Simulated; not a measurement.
```yaml
crystal:
  periodic: [false, false, false]
  atoms:
    - {symbol: O, position_ang: [-0.370424, -0.823466, -0.813614]}
    - {symbol: N, position_ang: [-0.182780, 0.043318, -0.165608]}
    - {symbol: O, position_ang: [-0.738969, 0.970991, 0.032003]}
    - {symbol: Xx, position_ang: [1.282806, -0.166586, 0.939647]}
basis:
  gaussian: {orbitals: def2-mTZVPP, final_grid: {core_spheres: 5, valence_spheres: 4, degree: 11}}
hamiltonian: {xc: {name: PBE}}
```

```sh
$ dft run in.yaml --threads 2 --pin off --events-out ev --progress --plain --max-ram 32768MiB --backend cpu
```

It prints (some lines left out):

```
Error: YAML parse error: error: line 7 column 16: `Xx` is not an element symbol (H … Og, case-exact)
 --> <input>:7:16
5 |     - {symbol: N, position_ang: [-0.182780, 0.043318, -0.165608]}
6 |     - {symbol: O, position_ang: [-0.738969, 0.970991, 0.032003]}
7 |     - {symbol: Xx, position_ang: [1.282806, -0.166586, 0.939647]}
8 | basis:
9 |   gaussian: {orbitals: def2-mTZVPP, final_grid: {core_spheres: 5, valence_sphere…
```

In this input an element symbol is wrong. The input was rejected before any iteration.
